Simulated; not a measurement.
# AlHO: the cost of one run

Program: an electronic-structure code, Gaussian basis. Level of theory: PBE0-D4/def2-TZVP structures, single points in def2-TZVPP, no counterpoise correction. These are calculated values, not measurements.

Levels: SPW92, PBE-D4, BLYP-D4, r2SCAN-D4, B97M-V, PBE0-D4, B3LYP-D4, r2SCAN0-D4, BHLYP-D4, CAM-B3LYP-D4, wB97X-V, wB97M-V, B2PLYP, PBE-QIDH, RPA on PBE, Hartree-Fock, MP2, CCSD, CCSD(T).

Correlated methods freeze the cores. B3LYP uses VWN-RPA correlation. B2PLYP carries no dispersion term here.

**1. Where the work starts**

The complex: 5 atoms, charge 0, spin multiplicity 1.

Atoms are counted from 1 here; the program's logs count them from 0.

Bond lengths: Al1–O4 1.665 Å, Cl2–H3 1.298 Å, O4–H5 0.950 Å. Angles: Al1–O4–H5 178.3°.

As a file:

```
Al   -0.2430    0.3149    0.2087
Cl    1.8802   -2.4245   -1.6053
H     1.1763   -1.5154   -1.0036
O    -1.1396    1.4837    0.9854
H    -1.6740    2.1411    1.4147
```

Its parts: AlHO holds atoms 1, 4, 5; HCl holds atoms 2, 3. Each part counts its atoms afresh in its own runs.

**2. Relaxing AlHO alone**

relax-a/in.yaml reads:

```yaml
crystal:
  periodic: [false, false, false]
  atoms:
    - {symbol: Al, position_ang: [-0.243050, 0.314885, 0.208725]}
    - {symbol: O, position_ang: [-1.139552, 1.483722, 0.985437]}
    - {symbol: H, position_ang: [-1.673982, 2.141114, 1.414654]}
basis:
  gaussian: {orbitals: def2-TZVP}
hamiltonian: {xc: pbe0, dispersion: d4}
relax: {f_tol: 0.005, max_steps: 200}
```

Command:

```sh
> dft run in.yaml --threads 2 --pin off --events-out ev --progress --plain --max-ram 4352MiB
```

**Question.** How long does this run take on 2 threads of Arm Neoverse V2, shared host?

About 1.8 s.
